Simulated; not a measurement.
# AlH3S: composite energy at a relaxed geometry, by script

The task is a composite energy at a relaxed geometry, for AlH3S.

Program: an electronic-structure code, driven from Python. The levels of theory stand in the script. These are calculated values, not measurements.

## Step 1: Starting point

Bond lengths: Al1–S2 2.223 Å, Al1–H3 1.617 Å, Al1–H4 1.639 Å, S2–H5 1.422 Å. Angles: Al1–S2–H5 90.6°, S2–Al1–H3 123.2°, S2–Al1–H4 117.8°, H3–Al1–H4 118.9°.

No structure file is read: the coordinates are typed or built in the script.

## Step 2: The code

Contents of composite_alh3s.py:

```python
import itertools
import warnings

import dft as az
from ase.data import atomic_numbers, covalent_radii
import numpy as np

BASIS = "def2-SVP"
XC = "PBE0"

warnings.simplefilter("ignore", az.DeckWarning)

geometry_ang = [
    ("Al", (-0.5802, 0.0681, -0.1841)),
    ("S", (1.1915, 0.3773, 1.1232)),
    ("H", (-1.7529, -0.9939, 0.1516)),
    ("H", (-0.7444, 1.04, -1.4938)),
    ("H", (1.936, -0.5651, 0.3616)),
]
system = az.Crystal.molecule()
for symbol, xyz in geometry_ang:
    system = system.atom(symbol, xyz)

base = (
    system.calculation()
    .basis(gaussian=BASIS)
    .functional(XC)
    .accuracy("medium")
    .scf(lower_state_search="off")
)
symbols = [site.symbol for site in system.cartesian_sites]
start = np.array([site.position_ang for site in system.cartesian_sites], dtype=float)
r = base.relax(force_tolerance=0.01, max_steps=100).run(threads=1, backend="cpu").report
end = np.array(r["positions_ang"])
radius = [covalent_radii[atomic_numbers[s]] for s in symbols]
span = lambda where, i, j: np.linalg.norm(where[i] - where[j])
bonded = [(i, j) for i, j in itertools.combinations(range(len(symbols)), 2) if min(span(start, i, j), span(end, i, j)) < 1.2 * (radius[i] + radius[j])]
print("pair        before    after (A)")
for i, j in bonded:
    print(f"{symbols[i]}{i}-{symbols[j]}{j}".ljust(10), f"{span(start, i, j):8.4f} {span(end, i, j):8.4f}")

minimum = az.Crystal.molecule()
for symbol, place in zip(symbols, end):
    minimum = minimum.atom(symbol, place.tolist())
at_minimum = minimum.calculation()
level = lambda method, basis: at_minimum.basis(gaussian=basis).correlation(method).run(threads=1, backend="cpu").report
small, large, cluster = level("mp2", "cc-pVDZ"), level("mp2", "cc-pVTZ"), level("ccsd_t", "cc-pVDZ")
corr = lambda each: (each["free_energy_ev"] - each["reference_energy_ev"]) / 27.211386246
mp2_limit = (27 * corr(large) - 8 * corr(small)) / 19
pieces = {"HF / cc-pVTZ": large["reference_energy_ev"] / 27.211386246, "MP2 correlation, DZ-TZ limit": mp2_limit, "CCSD(T) - MP2 / cc-pVDZ": corr(cluster) - corr(small)}
for name, value in pieces.items():
    print(f"{name:32s} {value:14.6f} Ha")
print(f"{'sum':32s} {sum(pieces.values()):14.6f} Ha")
print("T1 diagnostic", round(cluster["correlation"]["coupled_cluster"]["t1_diagnostic"], 4))
```

## Step 3: The input behind the calls

The engine receives this input (first run):

```yaml
crystal:
  periodic: [false, false, false]
  atoms:
    - { symbol: Al, position_ang: [-0.5802, 0.0681, -0.1841] }
    - { symbol: S, position_ang: [1.1915, 0.3773, 1.1232] }
    - { symbol: H, position_ang: [-1.7529, -0.9939, 0.1516] }
    - { symbol: H, position_ang: [-0.7444, 1.04, -1.4938] }
    - { symbol: H, position_ang: [1.936, -0.5651, 0.3616] }
accuracy: medium
basis:
  gaussian:
    orbitals: def2-SVP
hamiltonian:
  xc: pbe0
scf:
  lower_state_search: "off"
relax:
  f_tol: 0.01
  max_steps: 100
```

## Step 4: Running it

Run with:

```
$ python composite_alh3s.py
```

Standard output:

```text
pair        before    after (A)
Al0-S1       2.2234   2.1861
Al0-H2       1.6173   1.5826
Al0-H3       1.6392   1.5851
S1-H4        1.4221   1.3518
HF / cc-pVTZ                        -641.257313 Ha
MP2 correlation, DZ-TZ limit          -0.287238 Ha
CCSD(T) - MP2 / cc-pVDZ               -0.039608 Ha
sum                                 -641.584159 Ha
T1 diagnostic 0.0122
```

Run time: 4.9 s. Hardware: 1 thread of AMD EPYC 9B45 (Zen 5), shared host; peak memory 0.22 GiB.

## Step 5: Path of the relaxation of run 0

Step by step:

| step | energy from step 1 (eV) | largest force component (eV/Å) |
| --- | --- | --- |
| 1 | 0.0000 | 1.0866 |
| 2 | -0.0792 | 0.3603 |
| 3 | -0.0858 | 0.0564 |
| 4 | -0.0874 | 0.0410 |
| 5 | -0.0949 | 0.7027 |
| 6 | -0.1086 | 1.3795 |
| 7 | -0.3061 | 0.4976 |
| 8 | -0.3873 | 0.4915 |
| 9 | -0.4049 | 0.0620 |
| 10 | -0.4072 | 0.0075 |
| 11 | -0.4072 | 0.0055 |

Step 1 is the start.

Before: Bond lengths: Al1–S2 2.223 Å, Al1–H3 1.617 Å, Al1–H4 1.639 Å, S2–H5 1.422 Å. Angles: Al1–S2–H5 90.6°, S2–Al1–H3 123.2°, S2–Al1–H4 117.8°, H3–Al1–H4 118.9°.

After: Bond lengths: Al1–S2 2.186 Å, Al1–H3 1.583 Å, Al1–H4 1.585 Å, S2–H5 1.352 Å. Angles: Al1–S2–H5 94.8°, S2–Al1–H3 116.1°, S2–Al1–H4 119.1°, H3–Al1–H4 124.8°.

Run 0 is this relaxation; the runs after it count from 1.

## Step 6: Run by run

From the records of these 3 runs:

```tsv
run	basis	method	energy (eV)	iterations in all	CPU time (s)
1	cc-pVDZ	mp2	-17454.2242	10	0.16
2	cc-pVTZ	mp2	-17456.6389	11	0.37
3	cc-pVDZ	ccsd_t	-17455.3020	15	0.28
```

## Step 7: Outcome

| quantity | value |
| --- | --- |
| T1 diagnostic | 0.0122 |
| composite energy | -641.584159 Ha |
| runs compared | 3 |

All 3 runs converged (10 to 15 cycles). A T1 diagnostic under about 0.02 supports a single-reference treatment, as here. Run 0: The relaxation took 10 moves; the largest shift is 0.840 Å, of atom 5 (H). So large a move can change the bonding: the results belong to the relaxed structure. Caveats:
- The sum leaves out core correlation, relativity, the Hartree-Fock basis error and zero-point energy; a DZ-TZ extrapolation is rough.
- Inner cores stay frozen, so this is valence correlation.
- For Al to Cl the sets with a tight d function, cc-pV(X+d)Z, are usual.
